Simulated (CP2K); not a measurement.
# PM6 run of CH3AlO (SMILES O=[CH][AlH2]), part 2 of 2

CP2K 2026.2. The steps go on from the part before.

**3. The doublet cation at the same level**

The input, molecule.xyz:

```xyz
6

O      0.236300    -1.736300     0.995800
C     -0.128800    -1.059900    -0.010200
Al     0.047700     0.900300    -0.046100
H     -0.442600    -1.560500    -0.883700
H     -0.327600     1.721500    -1.351100
H      0.657100     1.671000     1.249200
```

The input, job.inp:

```
&GLOBAL
  PROJECT job
  RUN_TYPE ENERGY_FORCE
  PRINT_LEVEL MEDIUM
&END GLOBAL

&FORCE_EVAL
  METHOD QUICKSTEP
  &DFT
    CHARGE 1
    MULTIPLICITY 2
    UNRESTRICTED_KOHN_SHAM T
    ! Quickstep
    &QS
      METHOD PM6
      EPS_DEFAULT 1.0E-10
      &SE
        &COULOMB
          CUTOFF [angstrom] 50
          RC_RANGE [angstrom] 0
        &END COULOMB
        &EXCHANGE
          CUTOFF [angstrom] 50
          RC_RANGE [angstrom] 0
        &END EXCHANGE
      &END SE
    &END QS
    &POISSON
      PERIODIC NONE
      POISSON_SOLVER ANALYTIC
    &END POISSON
    &SCF
      SCF_GUESS ATOMIC
      EPS_SCF 1.0E-07
      MAX_SCF 40
      &OT ON
        MINIMIZER DIIS
        PRECONDITIONER FULL_ALL
      &END OT
      &OUTER_SCF
        EPS_SCF 1.0E-07
        MAX_SCF 8
      &END OUTER_SCF
    &END SCF
    &PRINT
      &MOMENTS
        PERIODIC F
        REFERENCE COM
        MAX_MOMENT 1
      &END MOMENTS
      &MO_CUBES
        NLUMO 5
        NHOMO -1
        WRITE_CUBE F
      &END MO_CUBES
      &HIRSHFELD OFF
      &END HIRSHFELD
    &END PRINT
  &END DFT
  &SUBSYS
    &CELL
      ABC [angstrom] 13.1 15.5 14.6
      PERIODIC NONE
    &END CELL
    &TOPOLOGY
      COORD_FILE_NAME molecule.xyz
      COORD_FILE_FORMAT XYZ
      &CENTER_COORDINATES
      &END CENTER_COORDINATES
    &END TOPOLOGY
  &END SUBSYS
  ! extra output
  &PRINT
    &FORCES ON
    &END FORCES
  &END PRINT
&END FORCE_EVAL
```

Run with:

```
OMP_NUM_THREADS=1 cp2k.psmp -i job.inp -o job.out
```

Log:

```text
CP2K| version string:                                       CP2K version 2026.2
 CP2K| Input file name                                                   job.inp

 GLOBAL| Basis set file name                                           BASIS_SET
 GLOBAL| Potential file name                                           POTENTIAL
 GLOBAL| Coordinate file name                                       molecule.xyz
 GLOBAL| Method name                                                        CP2K
 GLOBAL| Project name                                                        job
 GLOBAL| Run type                                                   ENERGY_FORCE
 GLOBAL| FFT library                                                       FFTW3
 GLOBAL| Diagonalization library                                       ScaLAPACK
 GLOBAL| Global print level                                               MEDIUM
 GLOBAL| Total number of message passing processes                             1
 GLOBAL| Number of threads for this process                                    1
 GLOBAL| CPU model name            Intel(R) Xeon(R) Platinum 8375C CPU @ 2.90GHz

 CELL| Volume [angstrom^3]:                                          2964.530000
 CELL| Vector a [angstrom]:      13.100     0.000     0.000   |a| =    13.100000
 CELL| Vector b [angstrom]:       0.000    15.500     0.000   |b| =    15.500000
 CELL| Vector c [angstrom]:       0.000     0.000    14.600   |c| =    14.600000
 CELL| Angle (b,c), alpha [degree]:                                    90.000000
 CELL| Angle (a,c), beta  [degree]:                                    90.000000
 CELL| Angle (a,b), gamma [degree]:                                    90.000000
 CELL| Numerically orthorhombic:                                             YES
 CELL| Periodicity                                                          NONE

 GENERATE|  Preliminary Number of Bonds generated:                             0
 GENERATE|  Achieved consistency in connectivity generation.

                                   2008 - 2015

 SEMIEMPIRICAL|                             Coulomb Integral cutoff/taper values
 SEMIEMPIRICAL| Cutoff [a.u.]                                             94.486
 SEMIEMPIRICAL| Taper  [a.u.]                                             94.486
 SEMIEMPIRICAL| Range  [a.u.]                                              0.000

 SEMIEMPIRICAL|                            Exchange Integral cutoff/taper values
 SEMIEMPIRICAL| Cutoff [a.u.]                                             94.486
 SEMIEMPIRICAL| Taper  [a.u.]                                             94.486
 SEMIEMPIRICAL| Range  [a.u.]                                              0.000

 ATOMIC KIND INFORMATION

  1. Atomic kind: O                                     Number of atoms:       1

     Orbital Basis Set                                             Oxygen_STO-6G

       Number of orbital shell sets:                                           2
       Number of orbital shells:                                               2
       Number of primitive Cartesian functions:                               12
       Number of Cartesian basis functions:                                    4
       Number of spherical basis functions:                                    4
       Norm type:                                                              2

     AE Potential information for                                         Oxygen
       Gaussian exponent of the core charge distribution:               3.753049
       Electronic configuration (s p d ...):                       2   4   0   0

  2. Atomic kind: C                                     Number of atoms:       1

     Orbital Basis Set                                             Carbon_STO-6G

       Number of orbital shell sets:                                           2
       Number of orbital shells:                                               2
       Number of primitive Cartesian functions:                               12
       Number of Cartesian basis functions:                                    4
       Number of spherical basis functions:                                    4
       Norm type:                                                              2

     AE Potential information for                                         Carbon
       Gaussian exponent of the core charge distribution:               3.373250
       Electronic configuration (s p d ...):                       2   2   0   0

  3. Atomic kind: Al                                    Number of atoms:       1

     Orbital Basis Set                                          Aluminium_STO-6G

       Number of orbital shell sets:                                           3
       Number of orbital shells:                                               3
       Number of primitive Cartesian functions:                               18
       Number of Cartesian basis functions:                                   10
       Number of spherical basis functions:                                    9
       Norm type:                                                              2

     AE Potential information for                                      Aluminium
       Gaussian exponent of the core charge distribution:               1.436369
       Electronic configuration (s p d ...):                       2   1   0   0

  4. Atomic kind: H                                     Number of atoms:       3

     Orbital Basis Set                                           Hydrogen_STO-6G

       Number of orbital shell sets:                                           1
       Number of orbital shells:                                               1
       Number of primitive Cartesian functions:                                6
       Number of Cartesian basis functions:                                    1
       Number of spherical basis functions:                                    1
       Norm type:                                                              2

     AE Potential information for                                       Hydrogen
       Gaussian exponent of the core charge distribution:              12.500000
       Electronic configuration (s p d ...):                       1   0   0   0

 MOLECULE KIND INFORMATION

 All atoms are their own molecule, skipping detailed information

 TOTAL NUMBERS AND MAXIMUM NUMBERS

  Total number of            - Atomic kinds:                                   4
                             - Atoms:                                          6
                             - Shell sets:                                    10
                             - Shells:                                        10
                             - Primitive Cartesian functions:                 60
                             - Cartesian basis functions:                     21
                             - Spherical basis functions:                     20

  Maximum angular momentum of the orbital basis functions:                     2

 MODULE QUICKSTEP: ATOMIC COORDINATES IN ANGSTROM

   Atom Kind Element         X             Y             Z       Z(eff)     Mass
      1    1 O     8      6.679050      6.021100      8.346750   6.0000  15.9994
      2    2 C     6      6.313950      6.697500      7.340750   4.0000  12.0107
      3    3 Al   13      6.490450      8.657700      7.304850   3.0000  26.9815
      4    4 H     1      6.000150      6.196900      6.467250   1.0000   1.0079
      5    4 H     1      6.115150      9.478900      5.999850   1.0000   1.0079
      6    4 H     1      7.099850      9.428400      8.600150   1.0000   1.0079

 SCF PARAMETERS         Density guess:                                    ATOMIC
                        --------------------------------------------------------
                        max_scf:                                              40
                        max_scf_history:                                       0
                        max_diis:                                              4
                        --------------------------------------------------------
                        eps_scf:                                        1.00E-07
                        eps_scf_history:                                0.00E+00
                        eps_diis:                                       0.00E+00
                        eps_eigval:                                     1.00E-05
                        --------------------------------------------------------
                        level_shift [a.u.]:                             0.000000
                        --------------------------------------------------------
                        Outer loop SCF in use
                        No variables optimised in outer loop
                        eps_scf                                         1.00E-07
                        max_scf                                                8
                        No outer loop optimization
                        step_size                                       5.00E-01

 PW_GRID| Information for grid number                                          1
 PW_GRID| Cutoff [a.u.]                                                      1.0
 PW_GRID| spherical cutoff:                                                   NO
 PW_GRID|   Bounds   1             -6       5                Points:          12
 PW_GRID|   Bounds   2             -7       7                Points:          15
 PW_GRID|   Bounds   3             -7       7                Points:          15
 PW_GRID| Volume element (a.u.^3)   7.409         Volume (a.u.^3)     20005.6403
 PW_GRID| Grid span                                                    FULLSPACE

 POISSON| Solver                                                        ANALYTIC
 POISSON| Periodicity                                                       NONE

 Extrapolation method: initial_guess

 Spin 1

 Number of electrons:                                                          8
 Number of occupied orbitals:                                                  8
 Number of molecular orbitals:                                                 8

 Spin 2

 Number of electrons:                                                          7
 Number of occupied orbitals:                                                  7
 Number of molecular orbitals:                                                 7

 Number of orbital functions:                                                 20
 Number of independent orbital functions:                                     20

 SCF WAVEFUNCTION OPTIMIZATION

  ----------------------------------- OT ---------------------------------------
  Minimizer      : DIIS                : direct inversion
                                         in the iterative subspace
                                         using   7 DIIS vectors
                                         safer DIIS on
  Preconditioner : FULL_ALL            : diagonalization, state selective
  Precond_solver : DEFAULT
  stepsize       :    0.15000000                  energy_gap     :    0.08000000
  eps_taylor     :   0.10000E-15                  max_taylor     :             4
  ----------------------------------- OT ---------------------------------------

  Step     Update method      Time    Convergence         Total energy    Change
  ------------------------------------------------------------------------------
     1 OT DIIS     0.15E+00    0.0     0.20353434       -15.3800963888 -1.54E+01
     2 OT DIIS     0.15E+00    0.0     0.16310975       -16.7157013898 -1.34E+00
     3 OT DIIS     0.15E+00    0.0     0.11121865       -17.3663077677 -6.51E-01
[... 36 lines of this table left out ...]
    40 OT DIIS     0.15E+00    0.0     0.00003880       -18.1463827889 -1.79E-07

  Leaving inner SCF loop after reaching    40 steps.

  Core-core repulsion energy [eV]:                            597.61777792915382
  Core Hamiltonian energy [eV]:                              -773.33980535303908
  Two-electron integral energy [eV]:                         -636.13232050836416
  Electronic energy [eV]:                                   -1091.40596560722111

  Total energy [eV]:                                         -493.78818767806740

  Atomic reference energy [eV]:                               504.34999217920443
  Heat of formation [kcal/mol]:                               243.56101718692992

  outer SCF iter =    1 RMS gradient =   0.39E-04 energy =        -18.1463827889

  ----------------------------------- OT ---------------------------------------
  Minimizer      : DIIS                : direct inversion
                                         in the iterative subspace
                                         using   7 DIIS vectors
                                         safer DIIS on
  Preconditioner : FULL_ALL            : diagonalization, state selective
  Precond_solver : DEFAULT
  stepsize       :    0.15000000                  energy_gap     :    0.08000000
  eps_taylor     :   0.10000E-15                  max_taylor     :             4
  ----------------------------------- OT ---------------------------------------

  Step     Update method      Time    Convergence         Total energy    Change
  ------------------------------------------------------------------------------
     1 OT DIIS     0.15E+00    0.0     0.00006367       -18.1463829331 -1.44E-07
     2 OT DIIS     0.15E+00    0.0     0.00005328       -18.1463831005 -1.67E-07
     3 OT DIIS     0.15E+00    0.0     0.00001724       -18.1463834976 -3.97E-07
[... 7 lines of this table left out ...]
    11 OT DIIS     0.15E+00    0.0     0.00000008       -18.1463835655 -8.14E-12

  *** SCF run converged in    11 steps ***

  Core-core repulsion energy [eV]:                            597.61777792915382
  Core Hamiltonian energy [eV]:                              -773.35528007613641
  Two-electron integral energy [eV]:                         -636.10141332435467
  Electronic energy [eV]:                                   -1091.40598673831369

  Total energy [eV]:                                         -493.78820880915993

  Atomic reference energy [eV]:                               504.34999217920443
  Heat of formation [kcal/mol]:                               243.56052989232109

  outer SCF iter =    2 RMS gradient =   0.84E-07 energy =        -18.1463835655
  outer SCF loop converged in   2 iterations or   51 steps

 POPULATION ANALYSIS

 # Atom  Element  Kind  Atomic population (alpha,beta)   Net charge  Spin moment
      1     O        1           3.387689     2.395697     0.216614     0.991991
      2     C        2           1.912625     2.089577    -0.002202    -0.176952
      3     Al       3           1.247164     1.186702     0.566134     0.060461
      4     H        4           0.425774     0.332781     0.241446     0.092993
      5     H        4           0.510674     0.497424    -0.008098     0.013250
      6     H        4           0.516075     0.497820    -0.013894     0.018255
 # Total charge and spin         8.000000     7.000000     1.000000

 SE_DIPOLE| Dipole type                                             non-periodic
 SE_DIPOLE| Moment [a.u.]           0.23356177       0.63682271       0.43012104
 SE_DIPOLE| Moment [Debye]          0.59365475       1.61864173       1.09325852
 SE_DIPOLE| Derivative [a.u.]       0.00000000       0.00000000       0.00000000

 *** WARNING in qs_scf_post_se.F:140 :: Printing of MO cube files not ***
 *** implemented for Semi-Empirical method.                           ***

 ENERGY| Total FORCE_EVAL ( QS ) energy [hartree]            -18.146383565502379

 FORCES| Atomic forces [hartree/bohr]
 FORCES|   Atom     x               y               z               |f|
 FORCES|      1 -2.71587852E-02  5.94890921E-02 -7.02132373E-02   9.59502495E-02
 FORCES|      2  3.50728751E-02 -8.51123307E-02  9.15348420E-02   1.29818499E-01
 FORCES|      3  1.47594410E-02  7.32974904E-02  1.56551627E-02   7.63900995E-02
 FORCES|      4 -1.18223269E-02 -9.34879928E-03 -2.54070593E-02   2.95412614E-02
 FORCES|      5 -1.15051244E-03 -1.63075416E-02  4.27285783E-03   1.68972455E-02
 FORCES|      6 -9.70069153E-03 -2.20179109E-02 -1.58425659E-02   2.88076155E-02
 FORCES| Sum     9.02056208E-17 -3.60822483E-16  2.77555756E-16
 FORCES| Total atomic force                                       4.64076627E-16

 MEMORY| Estimated peak process memory [MiB]                                 188

 -------------------------------------------------------------------------------
 ----                             MULTIGRID INFO                            ----
 -------------------------------------------------------------------------------
 total grid count     :          2352              cutoff [a.u.]            1.00

 -------------------------------------------------------------------------------
 -                                                                             -
 -                                T I M I N G                                  -
 -                                                                             -
 -------------------------------------------------------------------------------
 SUBROUTINE                       CALLS  ASD         SELF TIME        TOTAL TIME
                                MAXIMUM       AVERAGE  MAXIMUM  AVERAGE  MAXIMUM
 CP2K                                 1  1.0    0.004    0.004    0.825    0.825
 qs_forces                            1  2.0    0.000    0.000    0.815    0.815
 qs_energies                          1  3.0    0.000    0.000    0.812    0.812
 scf_env_do_scf                       1  4.0    0.000    0.000    0.808    0.808
 scf_env_do_scf_inner_loop           51  5.0    0.003    0.003    0.787    0.787
 qs_scf_new_mos                      51  6.0    0.000    0.000    0.722    0.722
 qs_scf_loop_do_ot                   51  7.0    0.000    0.000    0.722    0.722
 ot_scf_mini                         51  8.0    0.001    0.001    0.689    0.689
 dbcsr_multiply_generic            2177 11.2    0.040    0.040    0.617    0.617
 ot_mini                             51  9.0    0.001    0.001    0.466    0.466
 qs_ot_get_derivative               102 10.0    0.001    0.001    0.366    0.366
 make_m2s                          4354 12.2    0.020    0.020    0.301    0.301
 qs_ot_get_derivative_diag           78 11.0    0.001    0.001    0.227    0.227
 make_images                       4354 13.2    0.043    0.043    0.186    0.186
 qs_ot_get_p                        106  8.9    0.001    0.001    0.164    0.164
 -------------------------------------------------------------------------------

 -------------------------------------------------------------------------------
```

Run time: 1.8 s. Hardware: 1 thread of Intel Xeon Platinum 8375C at 2.90GHz (Ice Lake), shared host; peak memory 0.18 GiB.

**4. Summary of results**

The summary covers parts 1 to 2.

At PM6:

```
                                                 quantity           value
                             singlet CH3AlO: total energy    -18.46565 Eh
                            singlet CH3AlO: dipole moment          3.20 D
                              singlet CH3AlO: HOMO energy        -9.20 eV
                              singlet CH3AlO: LUMO energy        -0.59 eV
                            singlet CH3AlO: HOMO–LUMO gap         8.60 eV
singlet CH3AlO: heat of formation at this unrelaxed shape   43.2 kcal/mol
                 singlet CH3AlO: largest force on an atom      4.399 eV/Å
                             doublet cation: total energy    -18.14638 Eh
doublet cation: heat of formation at this unrelaxed shape  243.6 kcal/mol
                 doublet cation: largest force on an atom      6.676 eV/Å
       vertical ionisation energy (to the doublet cation)        8.688 eV
```

Removing an electron at fixed nuclei costs 8.69 eV (200 kcal/mol). The largest force (singlet CH3AlO) is 4.40 eV/Å: the shape isn't a stationary point for this species at this level.
